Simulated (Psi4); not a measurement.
**C2H2F (SMILES C=[C]F) at U-wB97X-D/def2-TZVP (sweep point 8)**

Aim: the vertical electron affinity of C2H2F at U-wB97X-D/def2-TZVP (sweep point 8), from 2 runs. Input form: a Python script.

Program for the calculation: Psi4 1.11.

**1. The molecule**

C2H2F: 5 atoms, total charge 0, spin state doublet. SMILES: `C=[C]F`. The coordinates come from a PBE0-D4/def2-TZVP relaxation.

Bond lengths: C1–C2 1.309 Å, C2–F3 1.302 Å, C1–H4 1.087 Å, C1–H5 1.080 Å. Angles: C1–C2–F3 130.3°, C2–C1–H4 120.7°, C2–C1–H5 119.9°, H4–C1–H5 119.4°.

**2. The energy at U-wB97X-D/def2-TZVP (sweep point 8)**

File job.py:

```python
import psi4

psi4.set_memory('1600 MB')
psi4.set_num_threads(1)
psi4.core.set_output_file('run.log', False)

mol = psi4.geometry("""
0 2
C      0.488200    -0.200400     0.008400
C     -0.592700     0.393700     0.447100
F     -1.725600     0.629500    -0.148900
H      0.534700    -0.590400    -1.005400
H      1.345200    -0.306200     0.657500
symmetry c1
""")

psi4.set_options({
    'basis': 'def2-TZVP',
    'reference': 'uks',
    'puream': True,
    'scf_type': 'pk',
    'dft_radial_points': 99,
    'dft_spherical_points': 590,
    'maxiter': 150,
})

e = psi4.energy('wb97x-d')
print('E =', round(e, 9))
```

Command:

```sh
python job.py
```

run.log:

```text
[...]
  Running in c1 symmetry.
[...]
  Nuclear repulsion =   60.961139739115154
[...]
  Multiplicity = 2
[...]
  Nalpha       = 12
  Nbeta        = 11
[...]
    Number of basis functions: 105
[...]
   @UKS iter   1:  -177.01759501942615   -4.85178e-01   5.16608e-03 DIIS/ADIIS
[...]
   @UKS iter  10:  -177.15621036900757   -7.76367e-07   8.18325e-07 DIIS
[...]
   @S^2 Observed:                7.627836191E-01
[...]
    Orbital Energies [Eh]
    ---------------------
    Alpha Occupied:
       1A    -24.864995     2A    -10.399966     3A    -10.296029
       4A     -1.382285     5A     -0.886304     6A     -0.722544
       7A     -0.615409     8A     -0.597358     9A     -0.596277
      10A     -0.520594    11A     -0.365895    12A     -0.353682
    Alpha Virtual:
      13A      0.077675    14A      0.149590    15A      0.164134
      16A      0.206567    17A      0.240491    18A      0.286282
      19A      0.288658    20A      0.308678    21A      0.376654
      22A      0.388703    23A      0.412766    24A      0.446629
      25A      0.520935    26A      0.572419    27A      0.611801
[...]
  @UKS Final Energy:  -177.15621036900757
   => Energetics <=
    Nuclear Repulsion Energy =             60.9611397391151542
    One-Electron Energy =                -363.0892229840220580
    Two-Electron Energy =                 140.2859609810265624
    DFT Exchange-Correlation Energy =     -15.3135601091463638
    Empirical Dispersion Energy =          -0.0005279959808498
    VV10 Nonlocal Energy =                  0.0000000000000000
    Total Energy =                       -177.1562103690075674
[...]
 Multipole Moments:
 ------------------------------------------------------------------------------------
     Multipole            Electronic (a.u.)      Nuclear  (a.u.)        Total (a.u.)
 ------------------------------------------------------------------------------------
 L = 1.  Multiply by 2.5417464519 to convert [e a0] to [Debye]
 Dipole X            :         -3.7249056            4.0554146            0.3305090
 Dipole Y            :          1.5445884           -1.7111878           -0.1665994
 Dipole Z            :          0.1399127           -0.2330006           -0.0930879
 Magnitude           :                                                    0.3816502
[...]
```

The script printed:

```text
E = -177.156210369
```

Run time: 21 s. Hardware: 1 thread of Intel Xeon Platinum 8488C (Sapphire Rapids), shared host; peak memory 0.74 GiB.

**3. The singlet anion**

File job.py:

```python
import psi4

psi4.set_memory(1600000000)
psi4.set_num_threads(1)
psi4.set_output_file('c2h2f.out', False)

geom = psi4.geometry("""
-1 1
C      0.488200    -0.200400     0.008400
C     -0.592700     0.393700     0.447100
F     -1.725600     0.629500    -0.148900
H      0.534700    -0.590400    -1.005400
H      1.345200    -0.306200     0.657500
units angstrom
symmetry c1
""")

psi4.set_options({
    'basis': 'def2-TZVP',
    'puream': True,
    'scf_type': 'pk',
    'dft_radial_points': 99,
    'dft_spherical_points': 590,
})

e = psi4.energy("wb97x-d", molecule=geom)
print(f'total energy {e:.8f} hartree = {e * 27.211386:.5f} eV')
```

Command:

```sh
python job.py
```

c2h2f.out:

```text
[...]
  Running in c1 symmetry.
[...]
  Nuclear repulsion =   60.961139739115154
[...]
  Multiplicity = 1
[...]
  Nalpha       = 12
  Nbeta        = 12
[...]
    Number of basis functions: 105
[...]
   @RKS iter   1:  -176.90855837098053   -3.76141e-01   6.64328e-03 ADIIS/DIIS
[...]
   @RKS iter   9:  -177.17027776352106   -2.33693e-07   4.97540e-07 DIIS
[...]
    Orbital Energies [Eh]
    ---------------------
    Doubly Occupied:
       1A    -24.583921     2A    -10.056833     3A    -10.021829
       4A     -1.103648     5A     -0.600087     6A     -0.449310
       7A     -0.336774     8A     -0.326974     9A     -0.315999
      10A     -0.262829    11A     -0.092177    12A     -0.000406
[...]
  @RKS Final Energy:  -177.17027776352106
   => Energetics <=
    Nuclear Repulsion Energy =             60.9611397391151542
    One-Electron Energy =                -369.4457935768414814
    Two-Electron Energy =                 146.7729297395679851
    DFT Exchange-Correlation Energy =     -15.4580256693818523
    Empirical Dispersion Energy =          -0.0005279959808498
    VV10 Nonlocal Energy =                  0.0000000000000000
    Total Energy =                       -177.1702777635210566
[...]
 Multipole Moments:
 ------------------------------------------------------------------------------------
     Multipole            Electronic (a.u.)      Nuclear  (a.u.)        Total (a.u.)
 ------------------------------------------------------------------------------------
 L = 1.  Multiply by 2.5417464519 to convert [e a0] to [Debye]
 Dipole X            :         -4.5395707            4.0554146           -0.4841561
 Dipole Y            :          1.5878839           -1.7111878           -0.1233039
 Dipole Z            :         -0.6333535           -0.2330006           -0.8663541
 Magnitude           :                                                    1.0000902
[...]
```

The script printed:

```text
total energy -177.17027776 hartree = -4821.04882 eV
```

Wall time 14 s (1 thread of Intel Xeon Platinum 8488C (Sapphire Rapids), shared host); peak memory 0.74 GiB.

**4. Summary of results**

At U-wB97X-D/def2-TZVP (sweep point 8):

```
                                                            quantity          value
                                         doublet C2H2F: total energy  -177.15621 Eh
                                        doublet C2H2F: dipole moment         0.97 D
                   doublet C2H2F: HOMO energy (highest over α and β)       -9.62 eV
                    doublet C2H2F: LUMO energy (lowest over α and β)       -0.78 eV
                                    doublet C2H2F: dispersion energy   -1.39 kJ/mol
                                                 doublet C2H2F: ⟨S²⟩          0.763
                                         singlet anion: total energy  -177.17028 Eh
                                          singlet anion: HOMO energy       -0.01 eV
                                          singlet anion: LUMO energy        9.20 eV
singlet anion: HOMO–LUMO gap (to an unbound level, set by the basis)        9.21 eV
                                    singlet anion: dispersion energy   -1.39 kJ/mol
                   vertical electron affinity (to the singlet anion)       0.383 eV
```

**Reading.** At fixed nuclei the extra electron is bound by 0.38 eV (8.8 kcal/mol). The basis has no diffuse functions, so the error can be as large as this value.
